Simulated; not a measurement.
Species: germanium atom, Ge, charge 0, multiplicity 3.

Quantity: ionisation energy (to the doublet state of charge +1; each state is the SCF solution reached for its spin), in eV. Valence correlation only, unless marked. Open shells are spin-unrestricted. Spin-orbit coupling is left out. Frozen are the shells of the preceding noble gas and the d and f shells that filled before the atom's block. No relativistic terms. Basis-set limits of correlation are two-point, X^-3; Hartree-Fock from the larger set.

```
level           program  ionisation energy (eV)
--------------  -------  ----------------------
HF/def2-QZVPPD  unnamed                    7.43
```

Question: Estimate the value at CCSD(T)/CBS(aug-cc-pVTZ,aug-cc-pVQZ) as computed with an electronic-structure code.

Answer: 7.87 eV, so HF/def2-QZVPPD differs from it by -0.44 eV.
